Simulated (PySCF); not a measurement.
# triplet C4H4N2: levels of theory compared

Wanted: a comparison of 6 runs (UHF/STO-3G, UHF/3-21G, UB3LYP/6-31G*, U-wB97M-V/def2-SVP, UB2PLYP/def2-SVP, USCS-MP2/def2-SVP) of triplet C4H4N2. 

Program for the calculation: PySCF 2.14.0.

2 further runs of the same task are left out: 2 set aside as unsound or not needed.

### Step 1. The molecule

C4H4N2: 10 atoms, total charge 0, spin state triplet. SMILES of the parent species: `c1ccnnc1`. Geometry: relaxed at GFN2-xTB. That shape belongs to the parent species and isn't relaxed for this state.

Bond lengths: C1–C2 1.381 Å, C2–C3 1.394 Å, C3–N4 1.319 Å, N4–N5 1.299 Å, C1–C6 1.394 Å, N5–C6 1.318 Å, C1–H7 1.080 Å, C2–H8 1.080 Å, C3–H9 1.081 Å, C6–H10 1.081 Å. Some angles: C1–C2–C3 116.7°, C2–C1–C6 116.7°, C2–C3–N4 122.8°, C3–N4–N5 120.4°, N4–N5–C6 120.4°, C1–C6–N5 122.8°, C1–C2–H8 122.0°, C3–C2–H8 121.2°, C2–C1–H7 122.0°, C6–C1–H7 121.2°. A long bond or contact: C3–C6 2.635 Å.

### Step 2. A single-point energy at UHF/STO-3G (run 1)

input.xyz

```xyz
10

C      0.806100    -0.301230    -0.627040
C      0.096520    -1.010260     0.321630
C     -0.918700    -0.324890     0.987250
N     -1.208690     0.937980     0.742060
N     -0.541480     1.604820    -0.150310
C      0.434480     1.028150    -0.823520
H      1.610980    -0.747110    -1.191890
H      0.311210    -2.045190     0.542440
H     -1.526810    -0.801040     1.743320
H      0.936390     1.658770    -1.543940
```

job.py

```python
from pyscf import gto

molecule = gto.M(
    atom='input.xyz',
    max_memory=1860,
    spin=2,
    verbose=3,
    basis='sto-3g',
)

mf = molecule.UHF()
mf.conv_tol = 1e-10
mf.kernel()
if not mf.converged:
    mf = mf.newton().run(mf.mo_coeff, mf.mo_occ)

energy = mf.e_tot
print('E(%s) = %.9f' % ('HF', energy))
```

Command:

```bash
OMP_NUM_THREADS=1 python job.py
```

The log of the run:

```text
WARN: HOMO 0.0814798056109353 >= LUMO -0.170169721412337

converged SCF energy = -259.237290306055  <S^2> = 2.1170628  2S+1 = 3.0770523
E(HF) = -259.237290306
```

Run time: 0.84 s. Hardware: 1 thread of Arm Neoverse V2, shared host; peak memory 0.12 GiB.

### Step 3. The energy at UHF/3-21G (run 2)

start.xyz

```xyz
10
C4H4N2
C      0.806100    -0.301230    -0.627040
C      0.096520    -1.010260     0.321630
C     -0.918700    -0.324890     0.987250
N     -1.208690     0.937980     0.742060
N     -0.541480     1.604820    -0.150310
C      0.434480     1.028150    -0.823520
H      1.610980    -0.747110    -1.191890
H      0.311210    -2.045190     0.542440
H     -1.526810    -0.801040     1.743320
H      0.936390     1.658770    -1.543940
```

calc.py

```python
from pyscf import gto, scf

molecule = gto.Mole()
molecule.atom = 'start.xyz'
molecule.max_memory = 1860
molecule.verbose = 4
molecule.spin = 2
molecule.basis = '3-21g'
molecule.build()

mf = scf.UHF(molecule)
mf.conv_tol = 1e-10
mf.kernel()
if not mf.converged:
    mf = mf.newton().run(mf.mo_coeff, mf.mo_occ)

e_final = mf.e_tot
print(f'total energy: {e_final:.8f} hartree')
```

Command:

```bash
OMP_NUM_THREADS=1 python calc.py
```

The log of the run:

```text
PySCF version 2.14.0

[... 45 lines left out ...]
WARN: HOMO 0.00650727199863077 >= LUMO -0.204093408982891
[... 106 lines left out ...]
converged SCF energy = -261.05652101806  <S^2> = 2.1002327  2S+1 = 3.0660937
total energy: -261.05652102 hartree
```

Wall time 1.1 s (1 thread of Arm Neoverse V2, shared host); peak memory 0.12 GiB.

Runs 3 to 5 aren't shown in full; the table further down has their settings and results.

### Step 4. The energy at USCS-MP2/def2-SVP (run 6)

mol.xyz

```xyz
10

C      0.806100    -0.301230    -0.627040
C      0.096520    -1.010260     0.321630
C     -0.918700    -0.324890     0.987250
N     -1.208690     0.937980     0.742060
N     -0.541480     1.604820    -0.150310
C      0.434480     1.028150    -0.823520
H      1.610980    -0.747110    -1.191890
H      0.311210    -2.045190     0.542440
H     -1.526810    -0.801040     1.743320
H      0.936390     1.658770    -1.543940
```

input.py

```python
from pyscf import gto, scf, mp

molecule = gto.M(
    atom='mol.xyz',
    spin=2,
    charge=0,
    verbose=4,
    basis='def2-svp',
    max_memory=1860,
)

mf = scf.UHF(molecule)
mf.conv_tol = 1e-10
mf.kernel()
if not mf.converged:
    mf = mf.newton().run(mf.mo_coeff, mf.mo_occ)

pt = mp.MP2(mf, frozen=6).run()
e_final = mf.e_tot + 1.2 * pt.e_corr_os + pt.e_corr_ss / 3
print(f'total energy: {e_final:.8f} hartree')
```

Command:

```bash
OMP_NUM_THREADS=1 python input.py
```

The log of the run:

```text
PySCF version 2.14.0

[... 45 lines left out ...]
WARN: HOMO -0.00591357658753022 >= LUMO -0.208844932601448
[... 102 lines left out ...]
converged SCF energy = -262.345153607026  <S^2> = 2.1066716  2S+1 = 3.0702909
[... 1 line left out ...]
******** <class 'pyscf.mp.ump2.UMP2'> ********
nocc = (np.int64(16), np.int64(14)), nmo = (98, 98)
frozen orbitals 6
E(UMP2) = -263.160251628872  E_corr = -0.815098021845734
E(SCS-UMP2) = -263.129596347864  E_corr = -0.784442740838332
E_corr(same-spin) = -0.223471021588325
E_corr(oppo-spin) = -0.591627000257409
total energy: -263.12959635 hartree
```

It took 6.6 s on 1 thread of Arm Neoverse V2, shared host; peak memory 0.31 GiB.

### Step 5. All runs side by side

```tsv
run	level	integration grid	nlc grid	energy (Eh)	dipole moment (D) of the reference	HOMO energy (eV)	LUMO energy (eV)	wall time
1	UHF/STO-3G	–	–	-259.237290	1.03	-4.28	3.27	0.84 s
2	UHF/3-21G	–	–	-261.056521	1.73	-6.39	0.94	1.1 s
3	UB3LYP/6-31G* (spherical functions)	5	–	-264.173711	1.56	-3.29	–	51 s
4	U-wB97M-V/def2-SVP	5	1	-263.880977	1.38	-5.79	-1.83	4.4 min
5	UB2PLYP/def2-SVP	5	–	-263.707950	1.43	-4.76	-2.29	86 s
6	USCS-MP2/def2-SVP	–	–	-263.129596	1.41	-6.54	0.67	6.6 s
```

### Step 6. What came out

| quantity | value |
| --- | --- |
| run 6: total energy | -263.12960 Eh |
| run 6: dipole moment (Hartree–Fock density) | 1.41 D |
| run 6: HOMO energy (Hartree–Fock orbitals) (highest over α and β) | -6.54 eV |
| run 6: LUMO energy (Hartree–Fock orbitals) (lowest over α and β) | 0.67 eV |
| run 6: correlation energy (6 core orbitals frozen) | -784.4 mEh |
| run 6: ⟨S²⟩ of the reference determinant | 2.107 |

What this shows: Over runs 1, 2, 3, 4, 5 the dipole moment (its size) runs from 1.03 D (UHF/STO-3G) to 1.73 D (UHF/3-21G). Totals of different functionals can't be ranked against each other. In run 1 the basis is minimal, so the values are rough. Spin contamination of the reference: run 1 ⟨S²⟩ = 2.12, run 6 ⟨S²⟩ = 2.11, run 2 ⟨S²⟩ = 2.10. All runs together took 6.9 min, the longest 4.4 min.
